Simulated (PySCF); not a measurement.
# One shape, several levels: doublet [NF3]+

Wanted: a comparison of 6 runs (U-r2SCAN/cc-pVTZ, U-revPBE/cc-pVTZ, UBLYP/cc-pVTZ, UPBE/cc-pVTZ, USVWN5/cc-pVTZ, UTPSS/cc-pVTZ) of doublet [NF3]+. The job is set up through a Python script.

The results are computed with PySCF 2.14.0.

1 further run of the same task is left out (set aside as unsound or not needed).

## Step 1: The molecule

[NF3]+: 4 atoms, total charge +1, spin state doublet. SMILES of the parent species: `FN(F)F`. Geometry: relaxed at PBE0-D4/def2-TZVP. That shape belongs to the parent species and isn't relaxed for this state.

Bond lengths: F1–N2 1.360 Å, N2–F3 1.360 Å, N2–F4 1.360 Å. Angles: F1–N2–F3 102.1°, F1–N2–F4 102.1°, F3–N2–F4 102.1°.

## Step 2: The energy at U-r2SCAN/cc-pVTZ (run 1)

calc.py

```python
from pyscf import gto, dft

mol = gto.Mole()
mol.atom = '''
F      1.160311     0.000643     2.016205
N      0.667867    -0.140123    -0.503140
F     -1.202395    -1.901990    -0.590048
F     -0.625783     2.041490    -0.923018
'''
mol.charge = 1
mol.basis = 'cc-pvtz'
mol.max_memory = 1860
mol.unit = 'bohr'
mol.spin = 1
mol.verbose = 3
mol.build()

calc0 = dft.UKS(mol, xc='r2scan')
calc0.conv_tol = 1e-10
calc0.grids.level = 5
calc0.kernel()
if not calc0.converged:
    calc0 = calc0.newton().run(calc0.mo_coeff, calc0.mo_occ)

etot = calc0.e_tot
print(f'total energy: {etot:.8f} hartree')
```

Command:

```console
$ OMP_NUM_THREADS=1 python calc.py
```

Standard output:

```text
WARN: HOMO -0.298728295230086 >= LUMO -0.298728295230081

converged SCF energy = -353.60441669002  <S^2> = 0.75690623  2S+1 = 2.0068943
total energy: -353.60441669 hartree
```

Wall time 86 s (1 thread of Arm Neoverse V2, shared host); peak memory 0.72 GiB.

## Step 3: A single-point energy at U-revPBE/cc-pVTZ (run 2)

start.xyz

```xyz
4

F      0.614010     0.000340     1.066930
N      0.353420    -0.074150    -0.266250
F     -0.636280    -1.006490    -0.312240
F     -0.331150     1.080310    -0.488440
```

job.py

```python
from pyscf import gto, dft

mol = gto.M(
    atom='start.xyz',
    basis='cc-pvtz',
    spin=1,
    max_memory=1860,
    charge=1,
    verbose=3,
)

ks = dft.UKS(mol, xc='revpbe')
ks.conv_tol = 1e-10
ks.grids.level = 5
ks.kernel()
if not ks.converged:
    ks = ks.newton().run(ks.mo_coeff, ks.mo_occ)

e_tot = ks.e_tot
print('E = %.10f Eh' % e_tot)
```

Command:

```console
$ OMP_NUM_THREADS=1 python job.py
```

Standard output:

```text
WARN: HOMO -0.281052503021103 >= LUMO -0.281052503021105

converged SCF energy = -353.657439204838  <S^2> = 0.75277966  2S+1 = 2.0027777
E = -353.6574392048 Eh
```

Wall time 32 s (1 thread of Arm Neoverse V2, shared host); peak memory 0.66 GiB.

## Step 4: A single-point energy at UBLYP/cc-pVTZ (run 3)

input.py

```python
from pyscf import gto, dft

system = gto.M(
    atom=[
    ('F', (0.614010, 0.000340, 1.066930)),
    ('N', (0.353420, -0.074150, -0.266250)),
    ('F', (-0.636280, -1.006490, -0.312240)),
    ('F', (-0.331150, 1.080310, -0.488440)),
],
    charge=1,
    spin=1,
    max_memory=1860,
    basis='cc-pvtz',
    verbose=3,
)

ks = dft.UKS(system, xc='blyp')
ks.grids.level = 5
ks.conv_tol = 1e-10
ks.kernel()
if not ks.converged:
    ks = ks.newton().run(ks.mo_coeff, ks.mo_occ)

e_final = ks.e_tot
print(f'total energy: {e_final:.8f} hartree')
```

Command:

```console
$ OMP_NUM_THREADS=1 python input.py
```

Standard output:

```text
WARN: HOMO -0.281012683376812 >= LUMO -0.28101268337681

converged SCF energy = -353.741768699742  <S^2> = 0.75268947  2S+1 = 2.0026877
total energy: -353.74176870 hartree
```

Wall time 32 s (1 thread of Arm Neoverse V2, shared host); peak memory 0.66 GiB.

Runs 4 to 5 aren't shown in full; the table further down has their settings and results.

## Step 5: The energy at UTPSS/cc-pVTZ (run 6)

mol.xyz

```xyz
4
F3N
F      0.614010     0.000340     1.066930
N      0.353420    -0.074150    -0.266250
F     -0.636280    -1.006490    -0.312240
F     -0.331150     1.080310    -0.488440
```

calc.py

```python
from pyscf import gto, dft

system = gto.Mole()
system.atom = 'mol.xyz'
system.spin = 1
system.basis = 'cc-pvtz'
system.verbose = 3
system.charge = 1
system.max_memory = 1860
system.build()

mf = dft.UKS(system)
mf.xc = 'tpss'
mf.conv_tol = 1e-10
mf.grids.level = 5
mf.kernel()
if not mf.converged:
    mf = mf.newton().run(mf.mo_coeff, mf.mo_occ)

etot = mf.e_tot
print('E(%s) = %.9f' % ('TPSS', etot))
```

Command:

```console
$ OMP_NUM_THREADS=1 python calc.py
```

Standard output:

```text
converged SCF energy = -353.790110798456  <S^2> = 0.75430339  2S+1 = 2.0042988
E(TPSS) = -353.790110798
```

Run time: 81 s. Hardware: 1 thread of Arm Neoverse V2, shared host; peak memory 0.72 GiB.

## Step 6: Overview of the runs

```
run             level  energy (Eh)  HOMO energy (eV)  LUMO energy (eV)   ⟨S²⟩  wall time
  1  U-r2SCAN/cc-pVTZ  -353.604417            -19.57            -17.33  0.757       86 s
  2  U-revPBE/cc-pVTZ  -353.657439            -18.75            -17.27  0.753       32 s
  3     UBLYP/cc-pVTZ  -353.741769            -18.79            -17.36  0.753       32 s
  4      UPBE/cc-pVTZ  -353.435531            -18.84            -17.39  0.753       31 s
  5    USVWN5/cc-pVTZ  -351.452093            -18.98            -17.80  0.751       21 s
  6     UTPSS/cc-pVTZ  -353.790111            -19.09            -17.31  0.754       81 s
```

## Step 7: What came out

```
                                 quantity          value
                      run 6: total energy  -353.79011 Eh
run 6: HOMO energy (highest over α and β)      -19.09 eV
 run 6: LUMO energy (lowest over α and β)      -17.31 eV
                              run 6: ⟨S²⟩          0.754
```

What this shows: Totals of different functionals can't be ranked against each other. All runs together took 4.7 min, the longest 86 s.
